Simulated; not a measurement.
Anti-La2O3-type Mg3Sb2

Level of theory: PBE0 (PAW).

Numerical settings: plane-wave cutoff 460 eV, 6×6×4 k mesh (along the axes of the cell as run), Fermi–Dirac smearing 0.01 eV, scalar-relativistic PAW data made under PBE.

Cell: measured lattice: a = b = 4.5619 Å, c = 7.2294 Å, α = β = 90.00°, γ = 120.00°.

For anti-La2O3-type Mg3Sb2, the band gap is 1.17 eV. The smallest direct gap on the k points sampled is 2.35 eV.

Note: cell and atoms aren't relaxed at this level (largest force component 0.12 eV/Å).

Spin–orbit coupling is not included; with these elements it can move the gap by several tenths of an eV or more.

Static lattice: no zero-point or thermal effects.

The result took about 6 core-minutes (a rough figure).
